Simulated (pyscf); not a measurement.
Thermochemistry of product channels of HO–Hf(OH)(OH)–OH (SMILES [OH][Hf]([OH])([OH])[OH]) + HO–SiH₃ (SMILES O[SiH3]) on the singlet surface, in kJ/mol, from ωB97M-D3(BJ)/def2-TZVP energies (ideal gas, 1 atm, RRHO with modes under 100 cm⁻¹ raised to 100, one conformer, R ln 2 for chiral ones without a mode under 150 cm⁻¹). Single points on ωB97X-D3(BJ)/def2-SVP structures (PySCF, gas phase).

| products | ΔE | ΔH(298 K) | ΔG(298 K) | ΔG(900 K) |
|---|---|---|---|---|
| HO–SiH₂–O–Hf(OH)(OH)–OH (SMILES O[SiH2][O][Hf]([OH])([OH])[OH]) + H₂ (SMILES [H][H]) | -115.9 | -123.7 | -104.3 | -69.0 |
| HO–Hf(OH)(OH)–O–SiH₃ (SMILES [OH][Hf]([OH])([OH])[O][SiH3]) + H₂O (SMILES O) | -29.2 | -26.5 | -21.6 | -10.9 |

The structure of HO–Hf(OH)(OH)–O–SiH₃ keeps one small imaginary mode (20i cm⁻¹), so it is not a true minimum, and its free energies, taken with a symmetry number of 3, are rough. In HO–SiH₂–O–Hf(OH)(OH)–OH the OH oxygen on silicon also coordinates to Hf, closing a ring. These are energies of the channels, which say nothing of barriers. Elements past Kr carry the def2 core potentials, without spin-orbit coupling.
